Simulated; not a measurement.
# Nudged elastic band run: CH6BCl

Input:

```yaml
crystal:
  periodic: [false, false, false]
  atoms:
    - { symbol: B, position_ang: [-0.207812, 0.539123, 0.199781] }
    - { symbol: Cl, position_ang: [-0.271062, 0.526175, 1.955593] }
    - { symbol: H, position_ang: [0.861229, 0.823561, -0.283226] }
    - { symbol: C, position_ang: [-1.456461, 0.214728, -0.665378] }
    - { symbol: H, position_ang: [-2.351314, -0.074611, -0.098672] }
    - { symbol: H, position_ang: [-1.692248, 1.099435, -1.284522] }
    - { symbol: H, position_ang: [-1.204864, -0.580949, -1.388395] }
    - { symbol: H, position_ang: [0.52781, -2.81869, 0.315922] }
    - { symbol: H, position_ang: [0.437922, -2.399372, 0.944498] }
basis:
  gaussian: { orbitals: def2-SVP }
hamiltonian:
  xc: pbe0
  dispersion: d4
neb:
  order_check: false
  images: 7
  f_tol: 0.05
  max_iterations: 60
  initial_path: linear
  final_atoms:
    - { symbol: B, position_ang: [0.00248111, -0.4099759, -0.41270403] }
    - { symbol: Cl, position_ang: [-0.07013462, -0.20804542, 2.23335341] }
    - { symbol: H, position_ang: [0.95141258, 0.33918995, -0.49302901] }
    - { symbol: C, position_ang: [-1.43432688, 0.07494281, -0.79133319] }
    - { symbol: H, position_ang: [-2.25251757, -0.54932497, -0.40365471] }
    - { symbol: H, position_ang: [-1.63528908, 1.13398358, -0.57124205] }
    - { symbol: H, position_ang: [-1.46487153, -0.02036462, -1.89688463] }
    - { symbol: H, position_ang: [0.23651988, -1.59683303, -0.29744225] }
    - { symbol: H, position_ang: [0.30992612, -1.4341724, 2.32853746] }
```

Command:

```bash
$ dft run input.yaml --threads 1 --pin off --max-ram 2048MiB --backend cpu --events-out ev --progress --plain --runs-dir out
```

Output, in part (warnings, iteration lines, the closing report on the highest movable image, with atoms numbered from 0):

```
NEB end point (image 0): max|allowed force component| = 1.223e-2 eV/Å (the criterion of neb.relax_end_points is 1.000e-2)
NEB end point (image 8): max|allowed force component| = 1.569e-2 eV/Å (the criterion of neb.relax_end_points is 1.000e-2)
NEB iter   1: max|band force component| = 3.691e0 eV/Å  barrier→ = 5.2320 eV  barrier← = 4.4115 eV  Δτ_max = 0.2000 Å  (225 SCF iters)
NEB iter   2: max|band force component| = 5.536e0 eV/Å  barrier→ = 3.4896 eV  barrier← = 2.6691 eV  Δτ_max = 0.1011 Å  (192 SCF iters)
NEB iter   3: max|band force component| = 4.257e0 eV/Å  barrier→ = 2.8734 eV  barrier← = 2.0529 eV  Δτ_max = 0.2000 Å  (194 SCF iters)
NEB iter   4: max|band force component| = 3.400e0 eV/Å  barrier→ = 1.8861 eV  barrier← = 1.0656 eV  Δτ_max = 0.2000 Å  (189 SCF iters)
NEB iter   5: max|band force component| = 2.701e0 eV/Å  barrier→ = 1.3792 eV  barrier← = 0.5587 eV  Δτ_max = 0.1033 Å  (191 SCF iters)
NEB iter   6: max|band force component| = 9.478e-1 eV/Å  barrier→ = 1.1052 eV  barrier← = 0.2847 eV  Δτ_max = 0.2000 Å  (190 SCF iters)
NEB iter   7: max|band force component| = 6.577e-1 eV/Å  barrier→ = 0.9893 eV  barrier← = 0.1687 eV  Δτ_max = 0.0805 Å  (191 SCF iters)
NEB iter   8: max|band force component| = 4.280e-1 eV/Å  barrier→ = 0.9717 eV  barrier← = 0.1512 eV  CI = image 5  Δτ_max = 0.1147 Å  (195 SCF iters)
NEB iter   9: max|band force component| = 4.016e-1 eV/Å  barrier→ = 1.0467 eV  barrier← = 0.2262 eV  CI = image 5  Δτ_max = 0.0414 Å  (194 SCF iters)
NEB iter  10: max|band force component| = 2.791e-1 eV/Å  barrier→ = 1.0395 eV  barrier← = 0.2190 eV  CI = image 5  Δτ_max = 0.0305 Å  (178 SCF iters)
NEB iter  11: max|band force component| = 1.128e-1 eV/Å  barrier→ = 1.0374 eV  barrier← = 0.2169 eV  CI = image 5  Δτ_max = 0.0069 Å  (170 SCF iters)
NEB iter  12: max|band force component| = 4.319e-2 eV/Å  barrier→ = 1.0369 eV  barrier← = 0.2164 eV  CI = image 5  Δτ_max = 0.0000 Å  (319 SCF iters)
Total energy: -14321.34122340 eV, -526.2995826061 hartree
Atom 0 at     0.001600    -0.349733    -0.014887 Å, force     0.020238     0.017128     0.041266 eV/Å
Atom 1 at    -0.244036     0.534872     1.981945 Å, force     0.005663    -0.040816    -0.024456 eV/Å
Atom 2 at     1.066375     0.094345    -0.358229 Å, force     0.000085    -0.002262     0.001085 eV/Å
Atom 3 at    -1.345513    -0.190465    -0.797164 Å, force     0.003501     0.002799    -0.010995 eV/Å
Atom 4 at    -2.219683    -0.610129    -0.279514 Å, force    -0.007914     0.002530     0.006732 eV/Å
Atom 5 at    -1.546331     0.867716    -1.025065 Å, force    -0.006293     0.003458    -0.003603 eV/Å
Atom 6 at    -1.244781    -0.711310    -1.765600 Å, force    -0.005081    -0.012230    -0.000901 eV/Å
Atom 7 at     0.171182    -1.500223     0.524924 Å, force    -0.001548    -0.003777    -0.006835 eV/Å
Atom 8 at     0.004388    -0.805673     1.429191 Å, force    -0.008652     0.033170    -0.002292 eV/Å
Dipole moment:    -0.059017    -0.218403    -0.054140 e Å
```

The run converged. Another band between the same ends (7 images) ends at a top of the same energy, where a vibrational analysis finds 1 clearly imaginary mode. The orbitals stay closed-shell, which can raise the energy where a bond breaks towards radicals; this wasn't checked here.

Final band (atoms are numbered from 1 in the order of the input):

```json
{"image": "0", "path coordinate (Å)": "0.00", "energy (eV)": "0.00", "B1–Cl2 (Å)": "1.76", "H8–H9 (Å)": "0.76", "B1–H8 (Å)": "3.44"}
{"image": "1", "path coordinate (Å)": "0.58", "energy (eV)": "0.01", "B1–Cl2 (Å)": "1.76", "H8–H9 (Å)": "0.76", "B1–H8 (Å)": "3.03"}
{"image": "2", "path coordinate (Å)": "1.16", "energy (eV)": "0.04", "B1–Cl2 (Å)": "1.76", "H8–H9 (Å)": "0.76", "B1–H8 (Å)": "2.57"}
{"image": "3", "path coordinate (Å)": "1.74", "energy (eV)": "0.18", "B1–Cl2 (Å)": "1.78", "H8–H9 (Å)": "0.77", "B1–H8 (Å)": "2.05"}
{"image": "4", "path coordinate (Å)": "2.32", "energy (eV)": "0.50", "B1–Cl2 (Å)": "1.88", "H8–H9 (Å)": "0.82", "B1–H8 (Å)": "1.53"}
{"image": "5", "path coordinate (Å)": "2.90", "energy (eV)": "1.04", "B1–Cl2 (Å)": "2.20", "H8–H9 (Å)": "1.15", "B1–H8 (Å)": "1.28"}
{"image": "6", "path coordinate (Å)": "3.40", "energy (eV)": "0.88", "B1–Cl2 (Å)": "2.61", "H8–H9 (Å)": "1.60", "B1–H8 (Å)": "1.23"}
{"image": "7", "path coordinate (Å)": "3.90", "energy (eV)": "0.84", "B1–Cl2 (Å)": "2.76", "H8–H9 (Å)": "2.09", "B1–H8 (Å)": "1.22"}
{"image": "8", "path coordinate (Å)": "4.40", "energy (eV)": "0.82", "B1–Cl2 (Å)": "2.65", "H8–H9 (Å)": "2.63", "B1–H8 (Å)": "1.22"}
```

Time of the run: 3.6 min on 1 thread of Arm Neoverse V1, with other jobs on the host, peak memory 0.14 GiB.
